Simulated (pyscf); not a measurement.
This saddle point was located with ωB97X-D3(BJ)/def2-SVP in PySCF.

```
Si
F 1 1.6389
O 1 1.6461 2 100.60
H 3 0.9641 1 112.25 2 -11.61
O 1 1.6719 2 96.37 4 -123.67
O 1 1.7751 2 96.65 4 120.16
H 6 0.9649 1 121.32 2 -51.21
H 6 1.2056 7 128.12 1 103.91
F 8 1.1600 6 130.77 7 -131.39
```
Charge 0, spin multiplicity 2.

Surface: doublet, charge 0. Lowest wavenumbers (cm⁻¹): 813i, 162, 180, 279, 338.

**Question.** Name the species on either side of this saddle.

**Answer.** `[O][Si]([OH])([OH])[F]` [doublet] + `[FH]` <-> `[OH2]` + `[O][Si]([OH])([F])[F]` [doublet], a concerted two-bond exchange read from left to right: O–Si, F–H broken and H–O, F–Si formed. At ωB97M-D3(BJ)/def2-TZVP it lies +39.1 kJ/mol from the left side and +73.8 kJ/mol from the right (each side as separated species at their lowest minima found). On the reactant side the descent ends in a bound adduct (not fully relaxed), 37.6 kJ/mol under the separated species and 77.6 kJ/mol under the saddle at ωB97X-D3(BJ)/def2-TZVP. On the product side the descent ends in an adduct with a O–Si contact, 7.6 kJ/mol over the separated species and 65.5 kJ/mol under the saddle at ωB97X-D3(BJ)/def2-TZVP. What is counted as broken (O–Si) persists as a longer contact in the product adduct; parting that adduct is a step of its own. This saddle turned up in a search for another step; its sides and bond changes are read from the two ends of the descent. This is the saddle that the search found; another between the same sides may lie lower.
